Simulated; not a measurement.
**CH2AlN: search for lower mean-field states from a Python script**

The task is a search for lower mean-field states, for CH2AlN.

All numbers are computed with the Python package of the program. Level of theory: Hartree-Fock/def2-SVP.

## (1) The system

Bond lengths: N1–C2 1.219 Å, C2–Al3 1.968 Å, Al3–H4 1.506 Å, Al3–H5 1.598 Å. Angles: N1–C2–Al3 178.7°, C2–Al3–H4 119.6°, C2–Al3–H5 118.5°, H4–Al3–H5 121.5°.

No structure file is read: the coordinates are typed or built in the script.

## (2) The code

File ch2aln.py:

```python
import dft
import numpy as np

BASIS_SET = "def2-SVP"
XC = "hf"


def main() -> None:
    geometry_ang = [
        ("N", (1.441, -1.405, 1.4268)),
        ("C", (0.7124, -0.711, 0.7386)),
        ("Al", (-0.4514, 0.3868, -0.4078)),
        ("H", (-1.5963, -0.259, -1.1423)),
        ("H", (-0.0558, 1.9145, -0.6567)),
    ]
    system = dft.Crystal.molecule()
    for symbol, xyz in geometry_ang:
        system = system.atom(symbol, xyz)
    symbols = [site.symbol for site in system.cartesian_sites]

    start = np.array([site.position_ang for site in system.cartesian_sites])
    for factor in [1.0, 1.3]:
        xyz = (start - start.mean(axis=0)) * factor
        scaled = dft.Crystal.molecule()
        for symbol, place in zip(symbols, xyz):
            scaled = scaled.atom(symbol, place.tolist())
        base = (
            scaled.calculation()
            .basis(gaussian=BASIS_SET)
            .functional(XC)
            .spin("collinear")
        )
        for search in ("off", "standard"):
            try:
                summary = base.scf(lower_state_search=search).run().report
            except dft.DftError as error:
                print(f"x{factor} search {search}: {type(error).__name__}")
                continue
            state = summary["mean_field"]["state"]
            print(f"all distances x{factor}, search {search:8s} E = {summary['free_energy_ev']:.5f} eV  <S^2> = {abs(state['spin_squared']):.3f}  other states met: {len(summary['mean_field']['others'])}")


if __name__ == "__main__":
    main()
```

## (3) Running it

Started as:

```bash
python ch2aln.py
```

The program printed:

```text
all distances x1.0, search off      E = -9121.97475 eV  <S^2> = 0.000  other states met: 0
all distances x1.0, search standard E = -9122.01695 eV  <S^2> = 0.270  other states met: 1
all distances x1.3, search off      E = -9112.47067 eV  <S^2> = 0.000  other states met: 0
all distances x1.3, search standard E = -9115.39893 eV  <S^2> = 1.711  other states met: 8
```

Wall time 2.7 s (1 thread of Intel Xeon 6975P-C (Granite Rapids), shared host); peak memory 0.19 GiB.

Lines on the test bed's own set-up are left out of the output.

## (4) What each run gave

From the records of these 4 runs:

```csv
run,search,energy from run 2 (eV),<S²>,SCF cycles,CPU time (s)
1,off,0.0422,0.00,11,0.16
2,standard,0.0000,0.27,40,0.43
3,off,9.5463,0.00,25,0.24
4,standard,6.6180,1.71,235,1.5
```

## (5) Summary of results

| quantity | value |
| --- | --- |
| lower state found by the search | 0.042 eV lower at distances × 1.0; 2.928 eV lower at distances × 1.3 |
| runs compared | 4 |

**Reading.** Where bonds are stretched, a single start can end above the lowest mean-field state, which breaks spin symmetry. All 4 runs converged, in 11 to 235 cycles. Notes:
- The count of other states can hold repeated and symmetry-equivalent ends of the search; scaling all distances is a test, and for more than two atoms no physical path.
- The geometry comes from a force field and isn't relaxed at this level.
